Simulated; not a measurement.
A nudged elastic band was laid between two geometries of H2N + H2O (6 atoms, charge 0, multiplicity 2).

Computed with an electronic-structure code, UKS B3LYP-D4/def2-SVPD.

```
movable images  : 7
climbing image  : yes
spring          : 5.0 eV/Å²
optimiser       : quadratic models (default)
start path      : through a guess of the saddle point
force threshold : 0.03 eV/Å
iteration limit : 60
end points      : relaxed
```

Image 0:

```xyz
6
Properties=species:S:1:pos:R:3
H 0.297 -0.739 0.008
O 0.606 -1.663 0.046
N -0.545 1.018 0.082
H 1.426 -1.682 -0.459
H -0.312 1.978 -0.202
H -1.472 1.087 0.525
```

Image 8:

```xyz
6
Properties=species:S:1:pos:R:3
H -0.827 0.055 -0.805
O 0.520 -1.366 0.240
N -0.643 0.753 -0.093
H 1.421 -1.039 0.068
H 0.229 1.245 -0.247
H -0.701 0.351 0.837
```

Problem. Which bonds break or form, and what moves?

Solution. Bonds broken: H1–O2. Bonds formed: H1–N3. H2N + H2O becomes H3N + HO.

Problem. What energy profile does the band end with?

Solution. It converged. The highest image is number 5 of 0 to 8, 47.4 kJ/mol above the first end and 8.8 kJ/mol above the last; the last end lies 38.6 kJ/mol above the first. A vibrational analysis at the climbing image gives one clearly imaginary mode, 1136i cm⁻¹: a first-order saddle point.

| image | path coordinate (Å) | energy (kJ/mol) | H1–O2 (Å) | H1–N3 (Å) |
| --- | --- | --- | --- | --- |
| 0 | 0.00 | 0.0 | 0.98 | 1.95 |
| 1 | 0.39 | 0.4 | 0.98 | 1.93 |
| 2 | 0.78 | 3.0 | 0.98 | 1.89 |
| 3 | 1.17 | 6.9 | 0.98 | 1.82 |
| 4 | 1.56 | 16.0 | 1.00 | 1.61 |
| 5 | 1.95 | 47.4 | 1.28 | 1.15 |
| 6 | 2.31 | 40.7 | 1.67 | 1.03 |
| 7 | 2.67 | 39.2 | 1.93 | 1.02 |
| 8 | 3.03 | 38.6 | 2.22 | 1.01 |

Problem. What is the geometry of the highest image?

Solution. 
```xyz
6
Properties=species:S:1:pos:R:3
H -0.279 -0.369 -0.347
O 0.442 -1.377 -0.037
N -0.656 0.700 -0.142
H 1.371 -1.100 -0.037
H 0.096 1.382 -0.263
H -0.975 0.763 0.827
```

Problem. What are the harmonic wavenumbers there?

Solution. 1136i, 199, 410, 496, 770, 801, 1440, 1519, 1601, 3478, 3575, 3793 cm⁻¹.

The run took 2.7 min on 2 threads of Arm Neoverse N1, with other jobs on the host, peak memory 0.14 GiB.
